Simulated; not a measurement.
A made-up structure of C$_{3}$H$_{5}$O (charge +1), singlet:

| atom | x (Å) | y (Å) | z (Å) |
| --- | --- | --- | --- |
| C1 | -0.7790 | 0.6569 | -0.3493 |
| C2 | 0.5121 | 0.6325 | -0.3767 |
| O3 | 1.0255 | -0.4029 | 0.4256 |
| C4 | -0.4800 | -0.4353 | 0.4039 |
| H5 | -1.7102 | 1.2595 | -0.6925 |
| H6 | 1.2299 | 1.0855 | -0.6785 |
| H7 | 1.5576 | -1.1840 | -0.0422 |
| H8 | -0.6756 | -0.2499 | 1.4625 |
| H9 | -0.6804 | -1.3623 | -0.1528 |

It is relaxed with PBE-D4/def2-SVP and then PBE0-D4/def2-TZVP. Atoms count as bonded within 1.22 times the sum of their covalent radii (H–H: 0.88 Å). The end point is not checked to be a true minimum.

Problem. Does its bonding change? (Judge from chemistry; the calculation decides.)

Solution. The calculation gives: Yes. Formed: none; broken: C2–C4.

Where it ends: The first stage lowers the energy by 3.63 eV in 8 steps. It ends as C₃H₅O ([CH]1[CH][OH][CH2]1), total charge +1:
```xyz
9
angstrom
C -0.6848 0.6566 -0.3576
C 0.6191 0.7769 -0.4845
O 0.9565 -0.3639 0.3874
C -0.5668 -0.5643 0.4882
H -1.5300 1.2369 -0.6913
H 1.4199 1.3759 -0.8909
H 1.4433 -1.0951 -0.0397
H -0.8278 -0.4983 1.5434
H -0.8295 -1.5248 0.0449
```

Labels in which every atom is bracketed show which atoms are joined, not bond orders.

For scale, one of the runs: PBE0-D4/def2-TZVP relaxation, 154 basis functions, launched by `dft run in.yaml --threads 2 --pin off --events-out ev --progress --plain --max-ram 4352MiB`. The run took about 20 s on 2 CPU threads of an Arm Neoverse V2 (shared host).
